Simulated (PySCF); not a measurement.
All of these have the formula C5H8. Method: TDDFT B3LYP/def2-SVPD, vertical, gas phase, core orbitals frozen in the response in PySCF. Geometries: GFN2-xTB; one conformer of each isolated species. Triplets are in the Tamm–Dancoff approximation.

A. `C(#CC)CC`
B. `C1CC12CC2`
C. `CC1=C[C@@H]1C`
D. `C=C=CCC`

Lowest singlet levels (six at most, fewer where fewer were computed) with oscillator strengths:

1. 7.51 eV (f 0.012); 7.76 eV (f 0.055 summed over 2 states); 7.99 eV (f 0.075 summed over 2 states); 8.03 eV (f 0.000); 8.17 eV (f 0.000 summed over 2 states); T1 7.39 eV
2. 6.35 eV (f 0.002); 6.41 eV (f 0.023); 6.61 eV (f 0.002); 6.74 eV (f 0.008); 6.79 eV (f 0.001); 7.16 eV (f 0.031); T1 5.54 eV
3. 6.20 eV (f 0.001); 6.26 eV (f 0.022); 6.32 eV (f 0.101); 7.08 eV (f 0.041); 7.10 eV (f 0.012); 7.16 eV (f 0.017); T1 4.20 eV
4. 5.69 eV (f 0.000); 6.23 eV (f 0.000); 6.74 eV (f 0.022); 6.92 eV (f 0.015); 7.12 eV (f 0.203); 7.36 eV (f 0.123); T1 4.68 eV

Question: Match each spectrum to its molecule.

Answer: 1 = B, 2 = A, 3 = C, 4 = D.
- A: S1 at 6.35 eV, HOMO→LUMO (93%); Löwdin shares by element: HOMO (one of a set within 0.03 eV) carbon 89% or more; LUMO carbon 54% or more (atoms not listed hold the other 46%); HOMO -6.91 and LUMO 0.41 eV.
- B: S1 at 7.51 eV, HOMO→LUMO (98%); Löwdin shares by element: HOMO carbon 79% or more (atoms not listed hold the other 21%); LUMO carbon 52% or more (atoms not listed hold the other 48%); HOMO -7.65 and LUMO 0.77 eV; point group D2d, 3 of its 8 listed states under f = 0.0005.
- C: S1 at 6.20 eV, HOMO-1→LUMO (95%); Löwdin shares by element: HOMO carbon 81% or more (atoms not listed hold the other 19%); LUMO carbon 73% or more, hydrogen 9% or more (atoms not listed hold the other 18%); HOMO -6.61 and LUMO 0.17 eV.
- D: S1 at 5.69 eV, HOMO→LUMO (84%); Löwdin shares by element: HOMO carbon 84% or more (atoms not listed hold the other 16%); LUMO carbon 61% or more, hydrogen 8% or more (atoms not listed hold the other 32%); HOMO -7.03 and LUMO 0.07 eV.

Run times: 4 timed runs behind this (TDDFT B3LYP/def2-SVPD; inputs of 13 atoms) needed 13 to 24 s of wall time each, on one thread (processor not recorded).
